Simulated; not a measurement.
# ClH3NSi: rigid scan of one bond length in Python

How does the energy of ClH3NSi change as one bond is stretched? The task is a rigid scan of one bond length, for ClH3NSi. SMILES: [NH][SiH2]Cl.

Computed with an electronic-structure code, driven from Python. Level of theory: B3LYP/6-31G*.

### Step 1. The structure

Bond lengths: N1–Si2 1.719 Å, Si2–Cl3 2.019 Å, N1–H4 1.059 Å, Si2–H5 1.496 Å, Si2–H6 1.494 Å. Angles: N1–Si2–Cl3 108.8°, N1–Si2–H5 109.6°, N1–Si2–H6 111.1°, Cl3–Si2–H5 108.4°, Cl3–Si2–H6 108.8°, H5–Si2–H6 110.2°, Si2–N1–H4 102.5°.

The script reads clh3nsi.xyz:

```xyz
6

N    -1.10990   -0.67510   -0.50570
Si    0.30290    0.05800    0.14360
Cl    1.52310   -1.39030    0.84430
H    -1.65900    0.15920   -0.85750
H     1.02480    0.80080   -0.93580
H    -0.03980    0.98330    1.26500
```

### Step 2. The script

The input, scan_clh3nsi.py:

```python
from dataclasses import dataclass

import dft
import matplotlib.pyplot as plt
import numpy as np


@dataclass
class Options:
    basis: str = "6-31G*"
    xc: str = "b3lyp"


settings = Options()


def main() -> None:
    mol = dft.Crystal.molecule_from_extxyz("clh3nsi.xyz")

    symbols = [site.symbol for site in mol.cartesian_sites]
    start = np.array([site.position_ang for site in mol.cartesian_sites])
    axis = (start[4] - start[1]) / np.linalg.norm(start[4] - start[1])
    moving = [4]
    lengths, energies = [1.27, 1.38, 1.5, 1.65, 1.87, 2.24, 2.69, 3.29], []
    for length in lengths:
        xyz = start.copy()
        xyz[moving] += (length - np.linalg.norm(start[4] - start[1])) * axis
        point = dft.Crystal.molecule()
        for symbol, place in zip(symbols, xyz):
            point = point.atom(symbol, place.tolist())
        base = (
            point.calculation()
            .basis(gaussian=settings.basis)
            .functional(settings.xc)
            .spin("collinear", total=1)
        )
        rep = base.run(threads=1, pin="off").report
        energies.append(rep["free_energy_ev"])
        print(f"r = {length:6.3f} A  E = {energies[-1]:.5f} eV  <S^2> = {abs(rep['mean_field']['state']['spin_squared']):.3f}")

    print("energy above the lowest point (eV):", [round(e - min(energies), 3) for e in energies])
    plt.figure(figsize=(4.5, 3))
    plt.plot(lengths, np.array(energies) - min(energies), "o-")
    plt.xlabel("bond length (A)")
    plt.ylabel("E - E(min) (eV)")
    plt.tight_layout()
    plt.savefig("scan.png", dpi=100)


if __name__ == "__main__":
    main()
```

### Step 3. The input behind the calls

The package turns the script's settings into the engine's input (first run):

```yaml
crystal:
  periodic: [false, false, false]
  atoms:
    - { symbol: "N", position_ang: [-1.1099, -0.6751, -0.5057] }
    - { symbol: Si, position_ang: [0.3029, 0.058, 0.1436] }
    - { symbol: Cl, position_ang: [1.5231, -1.3903, 0.8443] }
    - { symbol: H, position_ang: [-1.659, 0.1592, -0.8575] }
    - { symbol: H, position_ang: [0.9157456788026004, 0.6885884058935747, -0.7727396948324241] }
    - { symbol: H, position_ang: [-0.0398, 0.9833, 1.265] }
basis:
  gaussian:
    orbitals: "6-31G*"
hamiltonian:
  xc: b3lyp
magnetization:
  spin_polarized: true
  initial_magnetization: 1.0
```

### Step 4. Launch

Started as:

```sh
> python scan_clh3nsi.py
```

What it wrote:

```text
r =  1.270 A  E = -21938.04381 eV  <S^2> = 0.753
r =  1.380 A  E = -21938.52416 eV  <S^2> = 0.753
r =  1.500 A  E = -21938.64792 eV  <S^2> = 0.753
r =  1.650 A  E = -21938.46529 eV  <S^2> = 0.754
r =  1.870 A  E = -21937.88885 eV  <S^2> = 0.756
r =  2.240 A  E = -21936.79136 eV  <S^2> = 0.789
r =  2.690 A  E = -21935.93569 eV  <S^2> = 0.954
r =  3.290 A  E = -21935.58905 eV  <S^2> = 0.962
energy above the lowest point (eV): [0.604, 0.124, 0.0, 0.183, 0.759, 1.857, 2.712, 3.059]
```

Run time: 26 s. Hardware: 1 thread of Arm Neoverse V1, shared host; peak memory 0.24 GiB.

### Step 5. Inputs of later runs

The engine's inputs for some of the other runs:

Run 3, against run 1:

```diff
@@ -8 +8 @@
-    - { symbol: H, position_ang: [0.9157456788026004, 0.6885884058935747, -0.7727396948324241] }
+    - { symbol: H, position_ang: [1.0267334789007092, 0.8027894557798126, -0.9386909781485323] }
```

Run 4, against run 1:

```diff
@@ -8 +8 @@
-    - { symbol: H, position_ang: [0.9157456788026004, 0.6885884058935747, -0.7727396948324241] }
+    - { symbol: H, position_ang: [1.09911682679078, 0.8772684013577939, -1.0469200759633854] }
```

Run 8, against run 1:

```diff
@@ -8 +8 @@
-    - { symbol: H, position_ang: [0.9157456788026004, 0.6885884058935747, -0.7727396948324241] }
+    - { symbol: H, position_ang: [1.8905080970555554, 1.6915715396770556, -2.230224878739114] }
```

Lines on the test bed's own set-up are left out of the output.

### Step 6. Run by run

From the records of these 8 runs:

| run | distance (Å) | energy from run 3 (eV) | <S²> | SCF cycles | CPU time (s) |
| --- | --- | --- | --- | --- | --- |
| 1 | 1.27 | 0.6041 | 0.75 | 26 | 2.9 |
| 2 | 1.38 | 0.1238 | 0.75 | 26 | 2.9 |
| 3 | 1.50 | 0.0000 | 0.75 | 27 | 3 |
| 4 | 1.65 | 0.1826 | 0.75 | 29 | 3.2 |
| 5 | 1.87 | 0.7591 | 0.76 | 29 | 3.1 |
| 6 | 2.24 | 1.8566 | 0.79 | 32 | 3.4 |
| 7 | 2.69 | 2.7122 | 0.95 | 28 | 2.9 |
| 8 | 3.29 | 3.0589 | 0.96 | 27 | 3.5 |

### Step 7. Results

```
                  quantity     value
             runs compared         8
           range of energy  3.059 eV
lowest point, distance (Å)      1.50
```

The curve has its lowest point inside the range, at 1.50. The ends stand 0.604 and 3.06 eV above it. Notes:
- The rest of the molecule is held rigid at a force-field or estimated start geometry, and the basis set is modest; single-reference methods fail as a bond breaks.
- The species is open-shell (spin multiplicity 2).
- b3lyp holds the VWN-RPA fit, as in Gaussian; the form of ORCA and Turbomole is b3lyp5.
